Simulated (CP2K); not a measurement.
# GFN2-xTB run of C3H3N (E-propargylimine)

Aim: the energy change on altering one bond length of C3H3N (E-propargylimine) at GFN2-xTB, from 2 runs. 

Program for the calculation: CP2K 2026.2.

1 further run of the same task is left out (it didn't finish).

### 1 The molecule

C3H3N has 7 atoms, charge 0, and is taken as a singlet. SMILES: `[H]/N=C/C#C`. The shape is that of a PBE0-D4/def2-TZVP optimisation.

Bond lengths: N2–C3 1.269 Å, C3–C4 1.429 Å, C4–C5 1.201 Å, H1–N2 1.019 Å, C3–H6 1.096 Å, C5–H7 1.065 Å. Angles: N2–C3–C4 121.8°, C3–C4–C5 176.6°, N2–C3–H6 123.7°, C4–C3–H6 114.5°, H1–N2–C3 110.0°, C4–C5–H7 178.7°.

### 2 The energy at GFN2-xTB

qs.inp

```
&FORCE_EVAL
  METHOD QS
  &DFT
    # Quickstep
    &QS
      METHOD XTB
      EPS_DEFAULT 1.0E-10
      &XTB
        GFN_TYPE TBLITE
        &TBLITE
          METHOD GFN2
        &END
        CHECK_ATOMIC_CHARGES F
      &END
    &END
    &POISSON
      PERIODIC NONE
      POISSON_SOLVER ANALYTIC
    &END
    # self-consistent field
    &SCF
      SCF_GUESS ATOMIC
      EPS_SCF 1.0E-07
      MAX_SCF 150
      ADDED_MOS 4
      &DIAGONALIZATION
        ALGORITHM STANDARD
      &END
      &MIXING
        METHOD DIRECT_P_MIXING
        ALPHA 0.4
      &END
      &SMEAR ON
        METHOD FERMI_DIRAC
        ELECTRONIC_TEMPERATURE [K] 300
      &END
    &END
    &PRINT
      &MOMENTS
        PERIODIC F
        REFERENCE COM
        MAX_MOMENT 1
      &END
      &MO ON
        ENERGIES T
        OCCUPATION_NUMBERS T
        NDIGITS 6
        &EACH
          QS_SCF 0
        &END
        ADD_LAST NUMERIC
      &END
      &HIRSHFELD OFF
      &END
    &END
  &END
  &SUBSYS
    &CELL
      ABC 13.1 14 12.7
      PERIODIC NONE
    &END
    &COORD
      H      0.841710    -2.014980     1.203370
      N      0.102900    -1.529480     0.695820
      C      0.496610    -0.371020     0.360310
      C     -0.343680     0.528040    -0.365300
      C     -0.996310     1.332180    -0.974190
      H      1.491240     0.025700     0.594490
      H     -1.592480     2.029580    -1.514510
    &END
    &TOPOLOGY
      &CENTER_COORDINATES
      &END
    &END
  &END
&END
&GLOBAL
  PROJECT_NAME qs
  RUN_TYPE ENERGY
  PRINT_LEVEL MEDIUM
&END
```

Launch:

```console
$ OMP_NUM_THREADS=1 cp2k.psmp -i qs.inp -o qs.out
```

What it wrote:

```text
CP2K| version string:                                       CP2K version 2026.2
[...]
 GLOBAL| Method name                                                        CP2K
[...]
 GLOBAL| Run type                                                         ENERGY
[...]
                             - Atoms:                                          7
[...]
                             - Spherical basis functions:                     19
[...]
 Number of electrons:                                                         20
[...]
  *** SCF run converged in    15 steps ***
[...]
  Fermi energy:                                                -0.30688955459372
[...]
 TB_DIPOLE| Moment [Debye]          0.49446601       0.95492148      -0.20761280
 TB_DIPOLE| Derivative [a.u.]       0.00000000       0.00000000       0.00000000
[...]
 ENERGY| Total FORCE_EVAL ( QS ) energy [hartree]            -10.751538463705625
[...]
```

Wall time 0.28 s (1 thread of Arm Neoverse V1, shared host).

### 3 The distorted shape, same level

mol.inp

```
&GLOBAL
  PROJECT mol
  RUN_TYPE ENERGY
  PRINT_LEVEL MEDIUM
&END GLOBAL

&FORCE_EVAL
  METHOD Quickstep
  &DFT
    CHARGE 0
    MULTIPLICITY 1
    &QS
      METHOD XTB
      EPS_DEFAULT 1.0E-10
      &XTB
        GFN_TYPE TBLITE
        &TBLITE
          METHOD GFN2
        &END TBLITE
        CHECK_ATOMIC_CHARGES F
      &END XTB
    &END QS
    &POISSON
      PERIODIC NONE
      POISSON_SOLVER ANALYTIC
    &END POISSON
    ! SCF settings
    &SCF
      SCF_GUESS ATOMIC
      EPS_SCF 1.0E-07
      MAX_SCF 150
      ADDED_MOS 4
      &DIAGONALIZATION
        ALGORITHM STANDARD
      &END DIAGONALIZATION
      &MIXING
        METHOD DIRECT_P_MIXING
        ALPHA 0.4
      &END MIXING
      &SMEAR ON
        METHOD FERMI_DIRAC
        ELECTRONIC_TEMPERATURE [K] 300
      &END SMEAR
    &END SCF
    ! extra output
    &PRINT
      &MOMENTS
        PERIODIC F
        REFERENCE COM
        MAX_MOMENT 1
      &END MOMENTS
      &MO ON
        ENERGIES T
        OCCUPATION_NUMBERS T
        NDIGITS 6
        &EACH
          QS_SCF 0
        &END EACH
        ADD_LAST NUMERIC
      &END MO
      &HIRSHFELD OFF
      &END HIRSHFELD
    &END PRINT
  &END DFT
  &SUBSYS
    &CELL
      ABC [angstrom] 13.2 14.1 12.8
      PERIODIC NONE
    &END CELL
    &COORD
      H      0.931145    -2.119601     1.284426
      N      0.192335    -1.634101     0.776876
      C      0.586045    -0.475641     0.441366
      C     -0.254245     0.423419    -0.284244
      C     -0.906875     1.227559    -0.893134
      H      1.580675    -0.078921     0.675546
      H     -1.592480     2.029580    -1.514510
    &END COORD
    &TOPOLOGY
      &CENTER_COORDINATES
      &END CENTER_COORDINATES
    &END TOPOLOGY
  &END SUBSYS
&END FORCE_EVAL
```

Launch:

```console
$ OMP_NUM_THREADS=1 cp2k.psmp mol.inp > mol.out
```

What it wrote:

```text
CP2K| version string:                                       CP2K version 2026.2
[...]
 GLOBAL| Method name                                                        CP2K
[...]
 GLOBAL| Run type                                                         ENERGY
[...]
                             - Atoms:                                          7
[...]
                             - Spherical basis functions:                     19
[...]
 Number of electrons:                                                         20
[...]
  *** SCF run converged in    15 steps ***
[...]
  Fermi energy:                                                -0.30603220206880
[...]
 TB_DIPOLE| Moment [Debye]          0.47581297       0.98031346      -0.22604524
 TB_DIPOLE| Derivative [a.u.]       0.00000000       0.00000000       0.00000000
[...]
 ENERGY| Total FORCE_EVAL ( QS ) energy [hartree]            -10.736601194351412
[...]
```

Wall time 0.28 s (1 thread of Arm Neoverse V1, shared host).

### 4 Summary of results

At GFN2-xTB:

| quantity | value |
| --- | --- |
| first shape: total energy | -10.75154 Eh |
| first shape: dipole moment (from atomic charges alone) | 1.10 D |
| first shape: HOMO energy | -10.52 eV |
| first shape: LUMO energy | -7.45 eV |
| first shape: HOMO–LUMO gap | 3.07 eV |
| first shape: dispersion energy | -7.42 kJ/mol |
| distorted shape: total energy | -10.73660 Eh |
| distorted shape: dipole moment (from atomic charges alone) | 1.11 D |
| distorted shape: HOMO energy | -10.51 eV |
| distorted shape: LUMO energy | -7.43 eV |
| distorted shape: HOMO–LUMO gap | 3.08 eV |
| distorted shape: dispersion energy | -7.40 kJ/mol |
| energy change with the C5–H7 bond stretched from 1.065 to 1.224 Å | 0.406 eV |

What this shows: With the C5–H7 bond stretched from 1.065 to 1.224 Å the energy rises by 0.41 eV (39.2 kJ/mol). The first shape isn't relaxed at this level, so the change isn't measured from a minimum. The dipole (first shape) comes from point charges on the atoms alone, without atomic dipoles, so it is partial. The dipole (distorted shape) comes from point charges on the atoms alone, without atomic dipoles, so it is partial.
